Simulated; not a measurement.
A set of related cells and their volume per atom.

Cell A: Ta (bcc, Im-3m), 1 atom in the cell, k-point mesh 26×26×26 on the run's own vectors.
```xyz
1
Lattice="-1.6602 1.6602 1.6602 1.6602 -1.6602 1.6602 1.6602 1.6602 -1.6602" Properties=species:S:1:pos:R:3 pbc="T T T"
Ta     0.0000     0.0000     0.0000
```

Cell B: Ta (diamond, Fd-3m), 2 atoms in the cell; this is a structure built by hand that this text hasn't matched to a measured one, k-point mesh 18×18×18 on the run's own vectors.
```
CELL_PARAMETERS angstrom
      0.00000     3.05341     3.05341
      3.05341     0.00000     3.05341
      3.05341     3.05341     0.00000
ATOMIC_POSITIONS crystal
  Ta 0.50000 0.50000 0.50000
  Ta 0.75000 0.75000 0.75000
```

Computed with an electronic-structure code (plane waves, PAW), the program's default PAW set. Each column's cells are at rest at that level. No structure search was made; lower ones may exist. The meshes named are those of the closing points.

Values (Å³):

```json
[
 {"system": "A", "PBE": "18.30", "r2SCAN (own geometry)": "18.07"},
 {"system": "B", "PBE": "28.47", "r2SCAN (own geometry)": "27.82"}
]
```

With PBE the value of B exceeds that of A by 10.17 Å³. With r2SCAN (own geometry) the value of B exceeds that of A by 9.75 Å³.

The program is an electronic-structure code.
